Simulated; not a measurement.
A rate constant, worked out

An elementary step of CH$_{7}$NSi, closed shell (CH₄Si ([CH3][SiH]) + NH₃ → CH₇NSi ([CH3][SiH2][NH2]); H–N broken or loosened, Si–H, Si–N formed or tightened). The start structure is the complex of the reactants, bound by 1.08 eV, and the electronic barrier above it is 1.493 eV by CCSD(T) at an estimated basis limit (MP2 extrapolated from triple and quadruple zeta, plus CCSD(T) − MP2 in triple zeta). Basis: def2-TZVPP and def2-QZVPP; cores frozen in the correlated methods. Extrapolation: Hartree–Fock as exp(−7.88 √X), correlation as X^−2.97. Harmonic wavenumbers at PBE0-D4/def2-TZVP, in cm⁻¹:

Start: 144, 166, 214, 413, 553, 594, 627, 640, 792, 864, 914, 1244, 1259, 1446, 1453, 1646, 1652, 1980, 3012, 3090, 3101, 3469, 3586, 3608.

Saddle: 1551i, 149, 194, 279, 529, 597, 607, 655, 709, 776, 866, 906, 1199, 1257, 1438, 1450, 1531, 1855, 2140, 3034, 3119, 3135, 3486, 3642.

(1) Work out the transition-state-theory rate constant at 400 K from these numbers alone (harmonic vibrations; rotation, path degeneracy and anharmonicity left out), and the Wigner tunnelling factor. Use 1 cm⁻¹ = 1.2398 × 10⁻⁴ eV and k_B = 8.617 × 10⁻⁵ eV/K.

No T1 diagnostic of these runs exceeds 0.013. The restricted Hartree–Fock reference is unstable towards an unrestricted one at one or more of these structures.

Results:

(1) Zero-point energies, half the sums: start 36467/2 cm⁻¹ = 2.2607 eV; saddle, real modes only, 33553/2 cm⁻¹ = 2.0800 eV.
Barrier with zero-point energy: 1.493 + 2.0800 − 2.2607 = 1.3123 eV.
k_BT = 0.03447 eV, so the barrier is 38.07 k_BT.
Vibrational partition functions from the zero-point level, ln q = −Σ ln(1 − exp(−hν/k_BT)): start 3.256, saddle 2.800.
k = (k_BT/h) exp(ln q‡ − ln q) exp(−E0/k_BT), with log₁₀(k_BT/h in s⁻¹) = 12.92: log₁₀ k = 12.92 + (-0.456 − 38.07)/2.3026 = -3.81, so k ≈ 2 × 10^(-4) s⁻¹.
Wigner factor: 1 + (hν‡/k_BT)²/24 = 1 + (5.58)²/24 = 2.30, too large for this simple formula to be trusted. A change of 1 kcal/mol (0.043 eV) in the barrier would change k by a factor of 3.5 at this temperature.

Losses and insertions of silylenes and their heavier kin drive the gas-phase chemistry of silicon and germanium vapour deposition.

Labels in which every atom is bracketed show which atoms are joined, not bond orders.

For scale, one of the runs: CCSD(T)/def2-TZVPP, 202 basis functions, launched by `dft run in.yaml --threads 2 --pin off --events-out ev --progress --plain --max-ram 4352MiB`. Hardware: 2 CPU threads, shared host. Wall time 18 s; peak host memory 2.7 GiB.
